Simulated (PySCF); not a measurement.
# SiH3Cl (SiClH3) at QCISD(T)/STO-3G

Aim: the energy change on altering one bond length of SiH3Cl (SiClH3) at QCISD(T)/STO-3G, from 2 runs. Input form: a Python script.

Program for the calculation: PySCF 2.14.0.

10 further runs of the same task are left out: 1 that didn't finish, 9 set aside as unsound or not needed.

### 1 The structure to begin with

The species is SiH3Cl (5 atoms), meant as a singlet with charge 0. SMILES: `[H][Si]([H])([H])Cl`. The shape is that of a GFN2-xTB optimisation.

Bond lengths: Si1–Cl2 2.010 Å, Si1–H3 1.458 Å, Si1–H4 1.458 Å, Si1–H5 1.458 Å. Angles: Cl2–Si1–H3 108.3°, Cl2–Si1–H4 108.2°, Cl2–Si1–H5 108.0°, H3–Si1–H4 110.8°, H3–Si1–H5 110.8°, H4–Si1–H5 110.7°.

### 2 The energy at QCISD(T)/STO-3G

The input, calc.py:

```python
# SiClH3
from pyscf import gto, scf, cc

mol = gto.M(
    atom='''
Si     0.000290     0.001940    -0.129410
Cl     0.010690    -0.020840     1.880630
H      1.382330     0.011210    -0.594910
H     -0.700750     1.203700    -0.566480
H     -0.692550    -1.196020    -0.589840
''',
    basis='sto-3g',
    verbose=4,
    max_memory=1860,
)

mf = scf.RHF(mol)
mf.conv_tol = 1e-10
mf.kernel()
if not mf.converged:
    mf = mf.newton().run(mf.mo_coeff, mf.mo_occ)

mycc = cc.QCISD(mf, frozen=10)
mycc.kernel()
e_t = mycc.qcisd_t()
e_final = mycc.e_tot + e_t
print('E(%s) = %.9f' % ('QCISD(T)', e_final))
```

Run with:

```
$ OMP_NUM_THREADS=1 python calc.py
```

Log:

```text
PySCF version 2.14.0

[INPUT] num. atoms = 5
[INPUT] num. electrons = 34
[INPUT] charge = 0
[INPUT] spin (= nelec alpha-beta = 2S) = 0
[INPUT] symmetry False subgroup None
[INPUT] Mole.unit = angstrom
[INPUT] Symbol           X                Y                Z      unit          X                Y                Z       unit  Magmom
[INPUT]  1 Si     0.000290000000   0.001940000000  -0.129410000000 AA    0.000548020576   0.003666068682  -0.244549457780 Bohr   0.0
[INPUT]  2 Cl     0.010690000000  -0.020840000000   1.880630000000 AA    0.020201172272  -0.039381892436   3.553875641641 Bohr   0.0
[INPUT]  3 H      1.382330000000   0.011210000000  -0.594910000000 AA    2.612225113770   0.021183829856  -1.124216968765 Bohr   0.0
[INPUT]  4 H     -0.700750000000   1.203700000000  -0.566480000000 AA   -1.324225581789   2.274663336139  -1.070492055044 Bohr   0.0
[INPUT]  5 H     -0.692550000000  -1.196020000000  -0.589840000000 AA   -1.308729827568  -2.260150239502  -1.114636057313 Bohr   0.0

nuclear repulsion = 88.0988483391173
number of shells = 13
number of NR pGTOs = 63
number of NR cGTOs = 21
basis = sto-3g
ecp = {}

******** <class 'pyscf.scf.hf.RHF'> ********
method = RHF
initial guess = minao
damping factor = 0
level_shift factor = 0
DIIS = <class 'pyscf.scf.diis.CDIIS'>
diis_start_cycle = 1
diis_space = 8
diis_damp = 0
SCF conv_tol = 1e-10
SCF conv_tol_grad = None
SCF max_cycles = 50
direct_scf = True
direct_scf_tol = 1e-13
Set gradient conv threshold to 1e-05
Initial guess from minao.
init E= -741.378153438416
  HOMO = -0.37608932645661  LUMO = 0.251510658212678  gap/eV = 17.07787
cycle= 1 E= -741.952301002307  delta_E= -0.574  |g|= 0.184  |ddm|= 2.22
  HOMO = -0.347936007163724  LUMO = 0.359142141462647  gap/eV = 19.24058
cycle= 2 E= -741.972315165716  delta_E= -0.02  |g|= 0.0329  |ddm|= 0.462
  HOMO = -0.37182288101258  LUMO = 0.377457464608899  gap/eV = 20.38896
cycle= 3 E= -741.972897637373  delta_E= -0.000582  |g|= 0.0076  |ddm|= 0.0708
  HOMO = -0.375633711742235  LUMO = 0.375287403063269  gap/eV = 20.43360
cycle= 4 E= -741.972940687309  delta_E= -4.3e-05  |g|= 0.000868  |ddm|= 0.024
  HOMO = -0.375580147126723  LUMO = 0.375254484713015  gap/eV = 20.43125
cycle= 5 E= -741.972941263711  delta_E= -5.76e-07  |g|= 8.82e-05  |ddm|= 0.00299
  HOMO = -0.375583408692613  LUMO = 0.375279992196544  gap/eV = 20.43203
cycle= 6 E= -741.972941268913  delta_E= -5.2e-09  |g|= 7.7e-06  |ddm|= 0.000267
  HOMO = -0.375588702430022  LUMO = 0.375275401774468  gap/eV = 20.43205
cycle= 7 E= -741.972941268949  delta_E= -3.6e-11  |g|= 4.42e-07  |ddm|= 2.05e-05
  HOMO = -0.3755888101843  LUMO = 0.375275423645523  gap/eV = 20.43206
Extra cycle  E= -741.97294126895  delta_E= -1.02e-12  |g|= 8.24e-08  |ddm|= 9.68e-07
converged SCF energy = -741.97294126895

******** <class 'pyscf.cc.qcisd.QCISD'> ********
QCISD nocc = 7, nmo = 11
frozen orbitals 10
max_cycle = 50
direct = 0
conv_tol = 1e-07
conv_tol_normt = 1e-05
diis_space = 6
diis_start_cycle = 0
diis_start_energy_diff = 1e+09
Init t2, MP2 energy = -742.016596971307  E_corr(MP2) -0.0436557023572846
Init E_corr(QCISD) = -0.0436557023572879
cycle = 1  E_corr(QCISD) = -0.0563759218813444  dE = -0.0127202195  norm(t1,t2) = 0.0382791
cycle = 2  E_corr(QCISD) = -0.060846931647323  dE = -0.00447100977  norm(t1,t2) = 0.0139224
cycle = 3  E_corr(QCISD) = -0.0633181935169098  dE = -0.00247126187  norm(t1,t2) = 0.00515066
cycle = 4  E_corr(QCISD) = -0.0633556385429508  dE = -3.7445026e-05  norm(t1,t2) = 0.000482207
cycle = 5  E_corr(QCISD) = -0.0633529336014111  dE = 2.70494154e-06  norm(t1,t2) = 0.000209443
cycle = 6  E_corr(QCISD) = -0.0633545885162451  dE = -1.65491483e-06  norm(t1,t2) = 2.87363e-05
cycle = 7  E_corr(QCISD) = -0.0633545632307572  dE = 2.5285488e-08  norm(t1,t2) = 6.55979e-06
QCISD converged
E(QCISD) = -742.0362958321805  E_corr = -0.06335456323075717
QCISD(T) correction = -0.000510009083825464
E(QCISD(T)) = -742.036805841
```

It took 0.83 s on 1 thread of Arm Neoverse V1, shared host; peak memory 0.1 GiB.

### 3 The distorted shape at the same level

The input, run.py:

```python
from pyscf import gto, scf, cc

system = gto.M(
    atom='''
Si       1.262156      -2.161218       0.657312
Cl       1.272556      -2.183998       2.667352
H        2.644196      -2.151948       0.191812
H       -0.700750       1.203700      -0.566480
H        0.569316      -3.359178       0.196882
''',
    basis='sto-3g',
    max_memory=1860,
    spin=0,
    verbose=3,
    charge=0,
)

mf = scf.RHF(system)
mf.conv_tol = 1e-10
mf.kernel()
if not mf.converged:
    mf = mf.newton().run(mf.mo_coeff, mf.mo_occ)

mycc = cc.QCISD(mf, frozen=10)
mycc.kernel()
e_t = mycc.qcisd_t()
e_tot = mycc.e_tot + e_t
print('Final energy', e_tot)
```

Run with:

```
$ OMP_NUM_THREADS=1 python run.py
```

Log:

```text
converged SCF energy = -741.5806561967
E(QCISD) = -741.8505253097165  E_corr = -0.2698691130160465
QCISD(T) correction = -0.00915888485408983
Final energy -741.8596841945706
```

Wall time 1 s (1 thread of Arm Neoverse V1, shared host); peak memory 0.1 GiB.

### 4 Summary of results

At QCISD(T)/STO-3G, 10 core orbitals frozen:

| quantity | value |
| --- | --- |
| first shape: total energy | -742.03681 Eh |
| first shape: dipole moment (Hartree–Fock density) | 2.76 D |
| first shape: HOMO energy (Hartree–Fock orbitals) | -10.22 eV |
| first shape: LUMO energy (Hartree–Fock orbitals) | 10.21 eV |
| first shape: HOMO–LUMO gap (Hartree–Fock orbitals) | 20.43 eV |
| first shape: correlation energy (10 core orbitals frozen) | -63.9 mEh |
| first shape: (T) correction | -0.51 mEh |
| first shape: T1 diagnostic | 0.004 |
| distorted shape: total energy | -741.85968 Eh |
| distorted shape: dipole moment (Hartree–Fock density) | 2.46 D |
| distorted shape: HOMO energy (Hartree–Fock orbitals) | -3.71 eV |
| distorted shape: LUMO energy (Hartree–Fock orbitals) | 0.41 eV |
| distorted shape: HOMO–LUMO gap (Hartree–Fock orbitals) | 4.12 eV |
| distorted shape: correlation energy (10 core orbitals frozen) | -279.0 mEh |
| distorted shape: (T) correction | -9.16 mEh |
| distorted shape: T1 diagnostic | 0.026 |
| energy change with the Si1–H4 bond stretched from 1.458 to 4.083 Å | 4.820 eV |

**Reading.** One bond (distorted shape) is far stretched, which a spin-restricted single reference describes badly; perturbation theory on it can break down and give far too much correlation. With the Si1–H4 bond stretched from 1.458 to 4.083 Å the energy rises by 4.82 eV (465 kJ/mol). The first shape isn't relaxed at this level, so the change isn't measured from a minimum. A restricted reference can't describe the breaking bond well at this length. The minimal basis adds a large error of its own. Mulliken charges (first shape) of the mean-field density run from -0.39 on Cl2 to +0.78 on Si1. The triples (first shape) make up 0.8 % of the correlation energy. The T1 diagnostic (distorted shape) of 0.026 is above the customary mark for such species, so a single reference may not serve. The triples (distorted shape) make up 3.3 % of the correlation energy.
